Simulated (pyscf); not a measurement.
Thermochemistry of product channels of H₃C–Zn–CH₃ + HCl on the singlet surface, in kcal/mol, from ωB97M-D3(BJ)/def2-TZVP energies (ideal gas, 1 atm, RRHO with modes under 100 cm⁻¹ raised to 100, one conformer, R ln 2 for chiral ones without a mode under 150 cm⁻¹). PySCF, gas phase, ωB97X-D3(BJ)/def2-SVP geometries.

| products | ΔE | ΔH(298 K) | ΔG(900 K) | ΔG(1200 K) |
|---|---|---|---|---|
| H₃C–Zn–CH₂–Cl + H₂ | [?] | +19.6 | +20.6 | [?] |
| CH₄ + H₃C–Zn–Cl | -40.5 | -38.2 | -36.1 | -34.7 |

Question: Fill in the missing entries.

Answer: 
- H₃C–Zn–CH₂–Cl + H₂, ΔE: +21.9
- H₃C–Zn–CH₂–Cl + H₂, ΔG(1200 K): +20.4

These are energies of the channels, which say nothing of barriers. H₃C–Zn–CH₂–Cl lies 41.1 kcal/mol over its isomer H₃C–CH₂–Zn–Cl (electronic energy, ωB97M-D3(BJ)/def2-TZVP). Elements up to Kr have no core potential and no relativistic terms here.
